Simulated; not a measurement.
**Ge2P, doublet: the ladder up to UCCSDT(Q)**

Geometry: displaced at random from a stationary point.

```xyz
3

Ge    0.0835    0.3164    1.3095
Ge   -0.0814    0.3248   -1.3087
P    -0.0048   -1.5039   -0.0020
```

Basis cc-pVDZ. Only valence electrons are correlated (noble-gas cores and the filled d shells of p-block atoms frozen), which leaves 13 electrons in 39 orbitals. R marks a restricted (for open shells ROHF) determinant, U an unrestricted one. No spin–orbit coupling is included, and no scalar relativity.

Full CI isn't at hand for all of this; UCCSDT(Q) serves as the reference, and is uncertain by the last step of the cluster series or more.

The UHF ⟨S²⟩ is 0.827 and the T1 diagnostic (RCCSD) is 0.0266. The largest doubles amplitude (RCCSD) is 0.099 and the T1 diagnostic (UCCSD) is 0.0335.

Q: From what is known of these methods and the diagnostics, rank them by the size of their error in total energy against UCCSDT(Q) in cc-pVDZ, smallest first (an estimate: the text doesn't fix the numbers).
A. UHF
B. UCCSD
C. UMP2
D. UCCSDT
E. UCCSD(T)

A: D (51 meV), E (84 meV), B (542 meV), C (1326 meV), A (8173 meV).

All errors are against UCCSDT(Q) in cc-pVDZ. Within each family the higher level lies nearer, as is usual though not guaranteed.

Time and hardware: 102 of the runs behind this (inputs of 3 atoms; 5 unconverged or failed) lasted 3.8 s to 5.4 min of wall time each (median 33 s), on one thread of Arm Neoverse V1. Of these: CCSD(T)/cc-pVDZ (8 runs), 8.5 s to 1.8 min each; CCSDT(Q)/cc-pVDZ (11 runs), 23 s to 5.4 min each. Each time covers all that its run computed. The hosts were shared, so the times are rough. The program was a development build.
